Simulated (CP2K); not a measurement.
**BSiH5F− (SMILES F[BH2-][SiH3]) at MNDO**

What is the vertical electron affinity of BSiH5F− at MNDO? 

The results are computed with CP2K 2026.2.

5 further runs of the same task are left out: 2 that didn't finish, 3 set aside as unsound or not needed.

### Step 1. The structure to begin with

BSiH5F− has 8 atoms, charge -1, and is taken as a singlet. As SMILES, `F[BH2-][SiH3]`. Geometry: relaxed at GFN2-xTB.

Bond lengths: F1–B2 1.460 Å, B2–Si3 1.985 Å, B2–H4 1.227 Å, B2–H5 1.228 Å, Si3–H6 1.493 Å, Si3–H7 1.496 Å, Si3–H8 1.493 Å. Some angles: F1–B2–Si3 110.7°, F1–B2–H4 106.8°, F1–B2–H5 106.8°, Si3–B2–H4 111.7°, Si3–B2–H5 111.7°, B2–Si3–H6 119.7°, B2–Si3–H7 116.7°, B2–Si3–H8 119.5°, H4–B2–H5 108.8°, H6–Si3–H7 99.0°.

### Step 2. The energy at MNDO

The input, run.inp:

```
&GLOBAL
    PROJECT run
    RUN_TYPE ENERGY
    PRINT_LEVEL MEDIUM
&END GLOBAL

&FORCE_EVAL
    METHOD Quickstep
    &DFT
        CHARGE -1
        &QS
            METHOD MNDO
            EPS_DEFAULT 1.0E-10
            &SE
                &COULOMB
                    CUTOFF [angstrom] 50
                    RC_RANGE [angstrom] 0
                &END COULOMB
                &EXCHANGE
                    CUTOFF [angstrom] 50
                    RC_RANGE [angstrom] 0
                &END EXCHANGE
            &END SE
        &END QS
        &POISSON
            PERIODIC NONE
            POISSON_SOLVER ANALYTIC
        &END POISSON
        # self-consistent field
        &SCF
            SCF_GUESS ATOMIC
            EPS_SCF 1.0E-06
            MAX_SCF 100
            ADDED_MOS 2
            &DIAGONALIZATION
                ALGORITHM STANDARD
            &END DIAGONALIZATION
            &MIXING
                METHOD DIRECT_P_MIXING
                ALPHA 0.4
            &END MIXING
        &END SCF
        # extra output
        &PRINT
            &MOMENTS
                PERIODIC F
                REFERENCE COM
                MAX_MOMENT 1
            &END MOMENTS
            &MO ON
                ENERGIES T
                OCCUPATION_NUMBERS T
                NDIGITS 6
                &EACH
                    QS_SCF 0
                &END EACH
                ADD_LAST NUMERIC
            &END MO
            &HIRSHFELD OFF
            &END HIRSHFELD
        &END PRINT
    &END DFT
    # structure
    &SUBSYS
        # box in angstrom
        &CELL
            ABC 11.9 11.1 11.8
            PERIODIC NONE
        &END CELL
        &COORD
            F     -1.937480     0.406580    -0.660960
            B     -0.499490     0.332990    -0.901400
            Si     0.454800    -0.274440     0.729520
            H     -0.139540     1.454280    -1.246950
            H     -0.335260    -0.442010    -1.839350
            H      0.373880     0.538550     1.978980
            H      1.942360    -0.402970     0.629690
            H      0.140720    -1.612990     1.310460
        &END COORD
        &TOPOLOGY
            &CENTER_COORDINATES
            &END CENTER_COORDINATES
        &END TOPOLOGY
    &END SUBSYS
&END FORCE_EVAL
```

Launch:

```
$ OMP_NUM_THREADS=1 cp2k.psmp -i run.inp > run.out 2>&1
```

The log of the run:

```text
CP2K| version string:                                       CP2K version 2026.2
[...]
 GLOBAL| Method name                                                        CP2K
[...]
 GLOBAL| Run type                                                         ENERGY
[...]
                             - Atoms:                                          8
[...]
                             - Spherical basis functions:                     17
[...]
 Number of electrons:                                                         20
[...]
     1 P_Mix/Diag. 0.40E+00    0.0     0.74906426       -22.3216894299 -2.23E+01
[...]
    17 DIIS/Diag.  0.13E-06    0.0     0.00000013       -26.1206149377 -9.49E-13
  *** SCF run converged in    17 steps ***
  Core-core repulsion energy [eV]:                            815.10977097649322
  Core Hamiltonian energy [eV]:                             -1139.17592175241043
  Two-electron integral energy [eV]:                         -773.42385772651028
  Electronic energy [eV]:                                   -1525.88785061566546
  Total energy [eV]:                                         -710.77807963917223
  Atomic reference energy [eV]:                               706.07120612971028
  Heat of formation [kcal/mol]:                              -108.54309030349559
[...]
 SE_DIPOLE| Moment [Debye]         -0.44759415       0.60184782      -1.78552824
 SE_DIPOLE| Derivative [a.u.]       0.00000000       0.00000000       0.00000000
 ENERGY| Total FORCE_EVAL ( QS ) energy [hartree]            -26.120614937704381
[...]
```

It took 0.44 s on 1 thread of Arm Neoverse N1, shared host; peak memory 0.13 GiB.

### Step 3. Doublet [BSiH5F]2−, same level

The input, calc.inp:

```
&GLOBAL
    PROJECT calc
    RUN_TYPE ENERGY
    PRINT_LEVEL MEDIUM
&END GLOBAL

&FORCE_EVAL
    METHOD Quickstep
    &DFT
        CHARGE -2
        MULTIPLICITY 2
        SPIN_POLARIZED T
        &QS
            METHOD MNDO
            EPS_DEFAULT 1.0E-10
            &SE
                &COULOMB
                    CUTOFF [angstrom] 50
                    RC_RANGE [angstrom] 0
                &END COULOMB
                &EXCHANGE
                    CUTOFF [angstrom] 50
                    RC_RANGE [angstrom] 0
                &END EXCHANGE
            &END SE
        &END QS
        &POISSON
            PERIODIC NONE
            POISSON_SOLVER ANALYTIC
        &END POISSON
        &SCF
            SCF_GUESS ATOMIC
            EPS_SCF 1.0E-06
            MAX_SCF 150
            ADDED_MOS 8
            &DIAGONALIZATION
                ALGORITHM STANDARD
            &END DIAGONALIZATION
            &MIXING
                METHOD DIRECT_P_MIXING
                ALPHA 0.4
            &END MIXING
        &END SCF
        &PRINT
            &MOMENTS
                PERIODIC F
                REFERENCE COM
                MAX_MOMENT 1
            &END MOMENTS
            &MO ON
                ENERGIES T
                OCCUPATION_NUMBERS T
                NDIGITS 6
                &EACH
                    QS_SCF 0
                &END EACH
                ADD_LAST NUMERIC
            &END MO
            &HIRSHFELD OFF
            &END HIRSHFELD
        &END PRINT
    &END DFT
    &SUBSYS
        &CELL
            ABC 11.9 11.1 11.8
            PERIODIC NONE
        &END CELL
        &COORD
            F     -1.937480     0.406580    -0.660960
            B     -0.499490     0.332990    -0.901400
            Si     0.454800    -0.274440     0.729520
            H     -0.139540     1.454280    -1.246950
            H     -0.335260    -0.442010    -1.839350
            H      0.373880     0.538550     1.978980
            H      1.942360    -0.402970     0.629690
            H      0.140720    -1.612990     1.310460
        &END COORD
        &TOPOLOGY
            &CENTER_COORDINATES
            &END CENTER_COORDINATES
        &END TOPOLOGY
    &END SUBSYS
&END FORCE_EVAL
```

Launch:

```
$ OMP_NUM_THREADS=1 cp2k.psmp -i calc.inp > calc.out 2>&1
```

The log of the run:

```text
CP2K| version string:                                       CP2K version 2026.2
[...]
 GLOBAL| Method name                                                        CP2K
[...]
 GLOBAL| Run type                                                         ENERGY
[...]
 *** WARNING in qs_environment.F:2191 :: More ADDED_MOs requested for beta ***
 *** spin than available.                                                  ***
 *** WARNING in qs_environment.F:2210 :: More added MOs requested than     ***
 *** available. The full set of unoccupied MOs will be used. Use           ***
 *** 'ADDED_MOS -1' to always use all available MOs and to get rid of this ***
[...]
                             - Atoms:                                          8
[...]
                             - Spherical basis functions:                     17
[...]
 Number of electrons:                                                         11
[...]
     1 P_Mix/Diag. 0.40E+00    0.0     0.35885642       -22.3099463666 -2.23E+01
[...]
    32 DIIS/Diag.  0.42E-06    0.0     0.00000067       -25.8744377886 -7.10E-12
  *** SCF run converged in    32 steps ***
  Core-core repulsion energy [eV]:                            815.10977097649322
  Core Hamiltonian energy [eV]:                             -1163.77058212999282
  Two-electron integral energy [eV]:                         -710.83689517100981
  Electronic energy [eV]:                                   -1519.18902971549778
  Total energy [eV]:                                         -704.07925873900456
  Atomic reference energy [eV]:                               706.07120612971028
  Heat of formation [kcal/mol]:                                45.93540172144917
[...]
 SE_DIPOLE| Moment [Debye]          4.39379899      -0.72298504       1.20632016
 SE_DIPOLE| Derivative [a.u.]       0.00000000       0.00000000       0.00000000
 ENERGY| Total FORCE_EVAL ( QS ) energy [hartree]            -25.874437788630292
[...]
```

It took 0.52 s on 1 thread of Arm Neoverse N1, shared host; peak memory 0.13 GiB.

### Step 4. Results

Level: MNDO.

```
                                              quantity            value
                         singlet BSiH5F−: total energy     -26.12061 Eh
                          singlet BSiH5F−: HOMO energy         -4.29 eV
                          singlet BSiH5F−: LUMO energy          6.82 eV
                        singlet BSiH5F−: HOMO–LUMO gap         11.11 eV
                    singlet BSiH5F−: heat of formation  -108.5 kcal/mol
                      doublet [BSiH5F]2−: total energy     -25.87444 Eh
doublet [BSiH5F]2−: HOMO energy (highest over α and β)          6.56 eV
 doublet [BSiH5F]2−: LUMO energy (lowest over α and β)         12.95 eV
                 doublet [BSiH5F]2−: heat of formation    45.9 kcal/mol
   vertical electron affinity (to the doublet dianion)        -6.699 eV
```

What this shows: The dianion lies 6.70 eV (154 kcal/mol) above the anion: the electron isn't bound at this level. The HOMO (doublet [BSiH5F]2−) lies at positive energy, 6.56 eV: the electron is unbound at this level or held by a compact basis; values depend on the basis.
